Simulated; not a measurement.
Molecule: C₅H₉O (charge 0, doublet). It need not be the lowest isomer of its formula. SMILES: CCC[CH]C=O
Structure (B3LYP-D3(BJ)/def2-TZVP minimum search):
```xyz
15

C     -2.7238    -0.3394    -0.3174
C     -1.2659    -0.4922    -0.7379
C     -0.3652     0.5907    -0.1077
C      1.0453     0.4719    -0.5373
C      2.0951     0.0630     0.3348
O      1.9286    -0.2131     1.5248
H     -2.8275    -0.4074     0.7675
H     -3.3446    -1.1187    -0.7624
H     -3.1247     0.6276    -0.6301
H     -0.8922    -1.4748    -0.4402
H     -1.1845    -0.4434    -1.8276
H     -0.4181     0.5239     0.9796
H     -0.7531     1.5724    -0.4056
H      1.2987     0.6644    -1.5753
H      3.1033    -0.0040    -0.1113
```
Charge 0, spin multiplicity 2.
Markedly spin-contaminated UHF reference, which strains HF, MP2 and, less, CCSD(T): CCC[CH]C=O.

Quantity: enthalpy of formation at 298 K (from the atomisation energy, B3LYP-D3(BJ)/def2-TZVP harmonic zero-point and thermal terms from the program, and the atoms' enthalpies of formation in the G2/97 table; no spin-orbit terms, and no core term in the frozen-core levels), in kcal/mol. Correlated levels leave the core frozen unless marked. UHF or UKS for open shells. No spin-orbit coupling. Non-relativistic unless marked X2C. The coupled-cluster limit lacks core correlation, which all-electron functionals hold. CBS marks a two-point X^-3 extrapolation of the correlation energy; Hartree-Fock from the larger set. The bracket is a focal-point correction in the basis named.

| level | program | enthalpy of formation at 298 K (kcal/mol) |
|---|---|---|
| HF/6-31G | unnamed code | 416.2 |
| B3LYP/def2-TZVPD | unnamed code | -8.8 |
| PBE0/STO-3G | unnamed code | -264.6 |
| HSE06/def2-TZVPD | unnamed code | -26.0 |
| wB97M-V/def2-TZVPD | unnamed code | -18.2 |
| B2PLYP-D3(BJ)/def2-TZVPD | unnamed code + dftd3 | -4.4 |

**Question.** Predict the RI-MP2/CBS(cc-pVTZ,cc-pVQZ)+[CCSD(T)-MP2]/cc-pVTZ result.

**Answer.** -13.5 kcal/mol, so B2PLYP-D3(BJ)/def2-TZVPD differs from it by 9.1 kcal/mol.
